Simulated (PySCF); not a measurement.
The group X on NC-X is varied. Gas-phase values, no solvent. Strings in code marks are SMILES.

Method: B3LYP-D3(BJ)/def2-TZVP (PySCF). All candidates: neutral, multiplicity 1. B3LYP has the VWN-RPA correlation part, as in Gaussian. 

```
Quantity          Value
-------------  --------
dipole moment    4.27 D
HOMO           -7.44 eV
LUMO           -1.11 eV
```

### Question
Say which member has these values.
(A) `N#CO[SiH3]`
(B) `CSC#N`
(C) `C#N`
(D) `CNC#N`

### Answer
B, `CSC#N`. The others give `CNC#N`: 4.90 D, -7.28 eV, -0.02 eV; `C#N`: 3.03 D, -10.17 eV, -0.02 eV; `N#CO[SiH3]`: 4.70 D, -8.53 eV, -1.22 eV
